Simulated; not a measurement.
Job for the program: R-B3LYP/def2-TZVPPD on CH2O (SMILES C=O). Files ending in .json are basis or fitting sets from the Basis Set Exchange.

Input:
```yaml
crystal:
  periodic: [false, false, false]
  atoms:
    - {symbol: C, position_ang: [0.08629184, 0.29096822, 0.74281492]}
    - {symbol: O, position_ang: [-0.32809843, -0.83120190, 0.60768730]}
    - {symbol: H, position_ang: [1.14558014, 0.50676769, 0.96734744]}
    - {symbol: H, position_ang: [-0.55627815, 1.17827513, 0.60106447]}
basis:
  gaussian:
    orbitals: def2-TZVPPD.json
hamiltonian:
  xc: {name: B3LYP}
scf: {lower_state_search: off}
```

The head of its log:

```
WARN dft: RAYON_NUM_THREADS=1 ignored (pool sized by the plan → 1); use --threads N
Functional definition: B3LYP
these checks for a lower state are left out or cut short: stability, starts, cluster_reference, orbital_swaps, neighbouring_geometries, increment
integrals: 0.02 GiB planned
476 factors; their error is unknown
mean field: 0.25 GiB planned
mean field evaluation 1: about -3113.8554 eV, gradient 4.3e1 eV
mean field evaluation 2: about -3105.2123 eV, gradient 8.1e1 eV
```

Task: Predict the final total energy.

Result: -114.5558 hartree.
